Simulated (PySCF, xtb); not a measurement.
One ligand changed at a time: Mo(CO)5L. Gas-phase values, no solvent. One relaxed conformer stands for each flexible species; it need not be the lowest. Multiplicities are imposed; where one is given, others were not computed. Strings in code marks are SMILES.

Quantity: electronic binding energy of the ligand (relaxed singlet parts, no counterpoise or zero-point term), in kcal/mol.

Level 1: TPSSh-D3(BJ)/def2-TZVP // BP86-D3(BJ)/def2-SVP (PySCF)
Level 2: GFN2-xTB (xtb)

```
species                      level 2
---------------------------  -------
NH3: [Mo(CO)5(NH3)]             44.9
H2S: [Mo(CO)5(H2S)]             34.9
CS: [Mo(CO)5(CS)]               80.8
CNCH3: [Mo(CO)5(CNCH3)]         76.9
H2O: [Mo(CO)5(H2O)]             31.1
O(CH3)2: [Mo(CO)5(O(CH3)2)]     40.2
C2H4: [Mo(CO)5(C2H4)]           50.3
```

Task: What does level 1 give for each?

Result: 
- NH3: [Mo(CO)5(NH3)]: 33.6
- H2S: [Mo(CO)5(H2S)]: 27.3
- CS: [Mo(CO)5(CS)]: 62.1
- CNCH3: [Mo(CO)5(CNCH3)]: 47.8
- H2O: [Mo(CO)5(H2O)]: 21.6
- O(CH3)2: [Mo(CO)5(O(CH3)2)]: 25.0
- C2H4: [Mo(CO)5(C2H4)]: 30.5
